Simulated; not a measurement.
System: rock-salt MgSe. Method: PBE-D4 (PAW).

Settings: plane-wave cutoff 500 eV, 12×12×12 k mesh, gaussian smearing 0.02 eV, scalar-relativistic PAW data made under PBE.

Cell (relaxed at this level):

Space group Fm-3m (No. 225); a = b = c = 5.4422 Å, α = β = γ = 90.00°

```csv
atom,site,symmetry,x,y,z
Mg,4a,m-3m,0.0000,0.0000,0.0000
Se,4b,m-3m,0.5000,0.5000,0.5000
```
(The calculation used a cell of 2 atoms; values per cell refer to that cell.)

Problem. Estimate the band gap that the calculation returns.

Solution. 
* **band gap**: 1.83 eV (on the SCF k mesh)

Spin–orbit coupling is not included.

Computed values are for the static lattice.

It cost very roughly 9 core-seconds of CPU time.
